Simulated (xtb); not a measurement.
xtb input (GFN2-xTB):

```bash
xtb mol.xyz --gfn 2 --ohess tight --chrg 0 --uhf 2
```
mol.xyz:
```
5

C     -0.03960134     0.01301822    -0.03083953
F      1.30808183    -0.18023406    -0.15545026
H     -0.30213308    -0.14586969     1.08427120
H     -0.25283472     1.06814106    -0.30213194
H     -0.55452099    -0.70300932    -0.61005129
```

The run is for the triplet (`--uhf 2`), not the singlet ground state of CH3F. The C–F bond breaks during the optimisation, so the results belong to a planar CH3 fragment with the F atom loosely bound to one of its hydrogens.

End of the output:

```
normal termination of xtb
   ------------------------------------------------------------------------
       1    236.80    -0.54467 ( 99.80%)    -0.59533 (  0.20%)    -0.54477
       2    296.48    -0.42834 ( 99.92%)    -0.52884 (  0.08%)    -0.42842
   ------------------------------------------------------------------------

   temp. (K)  partition function   enthalpy   heat capacity  entropy
                                   cal/mol     cal/K/mol   cal/K/mol   J/K/mol
 298.15  VIB   2.73                  986.103      6.678      5.302
         ROT  0.315E+04              888.752      2.981     18.989
         INT  0.859E+04             1874.856      9.659     24.291
         TR   0.192E+27             1481.254      4.968     36.489
         TOT                        3356.1095    14.6273    60.7799   254.3031

       T/K    H(0)-H(T)+PV         H(T)/Eh          T*S/Eh         G(T)/Eh
   ------------------------------------------------------------------------
    298.15    0.534830E-02    0.347477E-01    0.288785E-01    0.586920E-02
   ------------------------------------------------------------------------

         :::::::::::::::::::::::::::::::::::::::::::::::::::::
         ::                  THERMODYNAMIC                  ::
         :::::::::::::::::::::::::::::::::::::::::::::::::::::
         :: total free energy          -8.197976925482 Eh   ::
         ::.................................................::
         :: total energy               -8.203846124934 Eh   ::
         :: zero point energy           0.029399390150 Eh   ::
         :: G(RRHO) w/o ZPVE           -0.023530190697 Eh   ::
         :: G(RRHO) contrib.            0.005869199452 Eh   ::
         :::::::::::::::::::::::::::::::::::::::::::::::::::::

optimized geometry written to: xtbopt.xyz

           -------------------------------------------------
          | TOTAL ENERGY               -8.203846124934 Eh   |
          | TOTAL ENTHALPY             -8.169098433803 Eh   |
          | TOTAL FREE ENERGY          -8.197976925482 Eh   |
          | GRADIENT NORM               0.000123497512 Eh/α |
          | HOMO-LUMO GAP              12.976945397412 eV   |
           -------------------------------------------------

------------------------------------------------------------------------
------------------------------------------------------------------------
 total:
 SCF:
 ANC optimizer:
 analytical hessian:
```
